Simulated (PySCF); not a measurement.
# doublet [BPH6]−: levels of theory compared

Wanted: a comparison of 5 runs (U-revPBE/def2-SVPD, UBLYP/def2-SVPD, UPBE/def2-SVPD, USVWN5/def2-SVPD, UCCSD(T)/def2-SVPD) of doublet [BPH6]−. 

Program for the calculation: PySCF 2.14.0.

1 further run of the same task is left out (set aside as unsound or not needed).

## (1) The structure to begin with

The species is [BPH6]− (8 atoms), meant as a doublet with charge -1. SMILES of the parent species: `[BH3-][PH3+]`. The coordinates come from a PBE0-D4/def2-TZVP relaxation. That shape belongs to the parent species and isn't relaxed for this state.

Bond lengths: B1–P2 1.910 Å, B1–H3 1.209 Å, B1–H4 1.209 Å, B1–H5 1.209 Å, P2–H6 1.408 Å, P2–H7 1.409 Å, P2–H8 1.408 Å. Some angles: B1–P2–H6 118.0°, B1–P2–H7 118.1°, B1–P2–H8 118.0°, P2–B1–H3 103.8°, P2–B1–H4 103.8°, P2–B1–H5 103.8°, H6–P2–H7 99.7°, H6–P2–H8 99.7°, H7–P2–H8 99.7°, H3–B1–H4 114.5°.

## (2) The energy at U-revPBE/def2-SVPD (run 1)

The input, job.py:

```python
from pyscf import gto, dft

molecule = gto.M(
    atom='''
B     -1.050877     0.429346    -1.727210
P      0.819952    -0.343174     1.261770
H     -3.200062     0.648365    -0.982847
H     -0.695041    -1.379878    -3.076474
H     -0.104880     2.370095    -2.475352
H      0.791417     1.428066     3.248061
H      3.445160    -0.718663     1.033869
H      0.168564    -2.542060     2.612735
''',
    unit='bohr',
    basis='def2-svpd',
    spin=1,
    max_memory=1860,
    charge=-1,
    verbose=3,
)

myscf = dft.UKS(molecule)
myscf.xc = 'revpbe'
myscf.grids.level = 5
myscf.conv_tol = 1e-10
myscf.kernel()
if not myscf.converged:
    myscf = myscf.newton().run(myscf.mo_coeff, myscf.mo_occ)

e_final = myscf.e_tot
print('Final energy', e_final)
```

Started as:

```console
$ OMP_NUM_THREADS=1 python job.py
```

Log:

```text
WARN: HOMO -0.0294748556875076 >= LUMO -0.0294748556875074

converged SCF energy = -369.535967893068  <S^2> = 0.75052731  2S+1 = 2.0005272
Final energy -369.53596789306783
```

Run time: 33 s. Hardware: 1 thread of Arm Neoverse V1, shared host; peak memory 0.46 GiB.

## (3) A single-point energy at UBLYP/def2-SVPD (run 2)

The input, job.py:

```python
from pyscf import gto, dft

mol = gto.M(
    atom='''
B     -0.556100     0.227200    -0.914000
P      0.433900    -0.181600     0.667700
H     -1.693400     0.343100    -0.520100
H     -0.367800    -0.730200    -1.628000
H     -0.055500     1.254200    -1.309900
H      0.418800     0.755700     1.718800
H      1.823100    -0.380300     0.547100
H      0.089200    -1.345200     1.382600
''',
    verbose=3,
    max_memory=1860,
    spin=1,
    charge=-1,
    basis='def2-svpd',
)

calc0 = dft.UKS(mol)
calc0.xc = 'blyp'
calc0.conv_tol = 1e-10
calc0.grids.level = 5
calc0.kernel()
if not calc0.converged:
    calc0 = calc0.newton().run(calc0.mo_coeff, calc0.mo_occ)

e_tot = calc0.e_tot
print('E(%s) = %.9f' % ('BLYP', e_tot))
```

Started as:

```console
$ OMP_NUM_THREADS=1 python job.py
```

Log:

```text
converged SCF energy = -369.567673764212  <S^2> = 0.75037714  2S+1 = 2.0003771
E(BLYP) = -369.567673764
```

It took 27 s on 1 thread of Arm Neoverse V1, shared host; peak memory 0.47 GiB.

## (4) The energy at UPBE/def2-SVPD (run 3)

The input, job.py:

```python
from pyscf import gto, dft

molecule = gto.Mole()
molecule.atom = '''
B       -0.556100       0.227200      -0.914000
P        0.433900      -0.181600       0.667700
H       -1.693400       0.343100      -0.520100
H       -0.367800      -0.730200      -1.628000
H       -0.055500       1.254200      -1.309900
H        0.418800       0.755700       1.718800
H        1.823100      -0.380300       0.547100
H        0.089200      -1.345200       1.382600
'''
molecule.verbose = 3
molecule.max_memory = 1860
molecule.basis = 'def2-svpd'
molecule.spin = 1
molecule.charge = -1
molecule.build()

mf = dft.UKS(molecule, xc='pbe')
mf.conv_tol = 1e-10
mf.grids.level = 5
mf.kernel()
if not mf.converged:
    mf = mf.newton().run(mf.mo_coeff, mf.mo_occ)

energy = mf.e_tot
print(f'total energy: {energy:.8f} hartree')
```

Started as:

```console
$ OMP_NUM_THREADS=1 python job.py
```

Log:

```text
WARN: HOMO -0.0301164353556925 >= LUMO -0.0301164353556927

converged SCF energy = -369.391556754176  <S^2> = 0.75053883  2S+1 = 2.0005388
total energy: -369.39155675 hartree
```

Run time: 36 s. Hardware: 1 thread of Arm Neoverse V1, shared host; peak memory 0.47 GiB.

Run 4 isn't shown in full; the table further down has it.

## (5) The energy at UCCSD(T)/def2-SVPD (run 5)

The input, calc.py:

```python
from pyscf import gto, scf, cc

mol = gto.M(
    atom=[
    ('B', (-0.556100, 0.227200, -0.914000)),
    ('P', (0.433900, -0.181600, 0.667700)),
    ('H', (-1.693400, 0.343100, -0.520100)),
    ('H', (-0.367800, -0.730200, -1.628000)),
    ('H', (-0.055500, 1.254200, -1.309900)),
    ('H', (0.418800, 0.755700, 1.718800)),
    ('H', (1.823100, -0.380300, 0.547100)),
    ('H', (0.089200, -1.345200, 1.382600)),
],
    verbose=3,
    charge=-1,
    basis='def2-svpd',
    spin=1,
    max_memory=1860,
)

calc0 = scf.UHF(mol)
calc0.conv_tol = 1e-10
calc0.kernel()
if not calc0.converged:
    calc0 = calc0.newton().run(calc0.mo_coeff, calc0.mo_occ)

mycc = cc.CCSD(calc0, frozen=6)
mycc.kernel()
e_t = mycc.ccsd_t()
e_tot = mycc.e_tot + e_t
print('E = %.10f Eh' % e_tot)
```

Started as:

```console
$ OMP_NUM_THREADS=1 python calc.py
```

Log:

```text
converged SCF energy = -368.679323817502  <S^2> = 0.75174723  2S+1 = 2.0017465
E(UCCSD) = -369.0029653386276  E_corr = -0.3236415211256404
UCCSD(T) correction = -0.01096207982634
E = -369.0139274185 Eh
```

Wall time 2.4 min (1 thread of Arm Neoverse V1, shared host); peak memory 2.5 GiB.

## (6) All runs side by side

| run | level | integration grid | frozen core orbitals | energy (Eh) | HOMO energy (eV) | LUMO energy (eV) | ⟨S²⟩ | wall time |
| --- | --- | --- | --- | --- | --- | --- | --- | --- |
| 1 | U-revPBE/def2-SVPD | 5 | – | -369.535968 | 2.96 | 3.44 | 0.751 | 33 s |
| 2 | UBLYP/def2-SVPD | 5 | – | -369.567674 | 3.11 | 3.55 | 0.750 | 27 s |
| 3 | UPBE/def2-SVPD | 5 | – | -369.391557 | 2.94 | 3.48 | 0.751 | 36 s |
| 4 | USVWN5/def2-SVPD | 5 | – | -368.005204 | 2.87 | 3.30 | 0.750 | 20 s |
| 5 | UCCSD(T)/def2-SVPD | – | 6 | -369.013927 | 2.02 | 5.89 | 0.752 | 2.4 min |

## (7) Summary of results

```
                                                         quantity          value
                                              run 5: total energy  -369.01393 Eh
run 5: HOMO energy (Hartree–Fock orbitals) (highest over α and β)        2.02 eV
 run 5: LUMO energy (Hartree–Fock orbitals) (lowest over α and β)        5.89 eV
               run 5: correlation energy (6 core orbitals frozen)     -334.6 mEh
                                            run 5: (T) correction     -10.96 mEh
                         run 5: ⟨S²⟩ of the reference determinant          0.752
                                             run 5: T1 diagnostic          0.024
```

What this shows: Totals of different functionals can't be ranked against each other. In runs 1, 2, 3, 4, 5 the HOMO lies above zero, so the outermost electron may be held by the basis alone. All runs together took 4.4 min, the longest 2.4 min.
